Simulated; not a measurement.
in.yaml

```yaml
crystal:
  periodic: [false, false, false]
  atoms:
    - {symbol: Cl, position_ang: [0.000000, 0.000000, -1.495333]}
    - {symbol: H, position_ang: [0.000000, 0.000000, -0.166333]}
    - {symbol: Br, position_ang: [0.000000, 0.000000, 1.661667]}
basis:
  gaussian: {orbitals: STO-3G}
magnetization: {spin_polarized: true, initial_magnetization: 1}
correlation: {method: bccd, electrons: outside_noble_gas}
output: {forces: true}
```

```sh
$ dft run in.yaml --threads 1 --pin off --events-out ev --progress --plain --max-ram 2393MiB
```

The program prints:

```
282 factors; integrals over basis functions are off by at most 2.1e-5 eV
mean field evaluation 1: about -81627.0869 eV, gradient 7.5e0 eV
mean field evaluation 2: about -81627.1024 eV, gradient 7.5e0 eV
mean field evaluation 4: about -81627.7338 eV, gradient 1.9e-1 eV
mean field evaluation 8: about -81627.7343 eV, gradient 9.7e-6 eV
mean field evaluation 16: about -81627.5651 eV, gradient 1.3e-6 eV
mean field evaluation 32: about -81627.7347 eV, gradient 1.6e-4 eV
mean field evaluation 64: about -81627.7343 eV, gradient 1.2e-2 eV
mean field evaluation 96: about -81627.7343 eV, gradient 7.9e-4 eV
mean field -81627.73427322 eV, -2999.7639052753 hartree, gradient 9.7e-6 eV, S^2 0.750591; 8 other end points of the search recorded, 0 dependent functions left out
determinant -81627.73427322 eV, -2999.7639052753 hartree, with singles and doubles -81628.18660011 eV, -2999.7805279818 hartree
determinant -81627.56513361 eV, -2999.7576895093 hartree, with singles and doubles -81628.13556373 eV, -2999.7786524296 hartree
determinant -81627.73427322 eV, -2999.7639052753 hartree, with singles and doubles -81628.18657404 eV, -2999.7805270238 hartree
determinant -81627.56513361 eV, -2999.7576895093 hartree, with singles and doubles -81628.13561933 eV, -2999.7786544728 hartree
19 core orbitals not correlated: weight in the atoms' cores, before any rotation towards them, 1.000 or more for the frozen orbitals, at most 0.000 for the correlated occupied ones
reference -81627.73427322 eV, -2999.7639052753 hartree; 8, 7 occupied and 1, 2 virtual orbitals, 282 factors
second order -0.32267447 eV of doubles, -0.00000000 eV of singles
cycle   1  -0.45261181 eV  change   -3.1e-4 eV  update   1.2e-3
cycle   2  -0.45233467 eV  change    2.8e-4 eV  update   1.9e-4
cycle   3  -0.45224498 eV  change    9.0e-5 eV  update   4.7e-5
cycle   4  -0.45221187 eV  change    3.3e-5 eV  update   1.7e-5
cycle   5  -0.45221633 eV  change   -4.5e-6 eV  update   8.0e-6
cycle   6  -0.45221628 eV  change    5.5e-8 eV  update   1.8e-6
cycle   7  -0.45221557 eV  change    7.0e-7 eV  update   6.4e-7
cycle   8  -0.45221560 eV  change   -3.2e-8 eV  update   1.7e-7
cycle   9  -0.45221562 eV  change   -1.8e-8 eV  update   2.9e-8
the calculation of the forces begins
Total energy: -81628.18648884 eV, -2999.7805238928 hartree
Atom 0 at     0.000000     0.000000    -1.495333 Å, force    -0.000000     0.000000    -2.227376 eV/Å
Atom 1 at     0.000000     0.000000    -0.166333 Å, force    -0.000000    -0.000000    -0.237033 eV/Å
Atom 2 at     0.000000     0.000000     1.661667 Å, force     0.000000     0.000000     2.464409 eV/Å
Dipole moment:    -0.000000    -0.000000     0.754897 e Å
```

Forces (eV/Å):
```
Cl   0.000  0.000 -2.227
H    0.000  0.000 -0.237
Br   0.000  0.000  2.464
```

Ran on 1 thread of Arm Neoverse V1, shared host: 1.1 s wall, 0.17 GiB peak host memory.
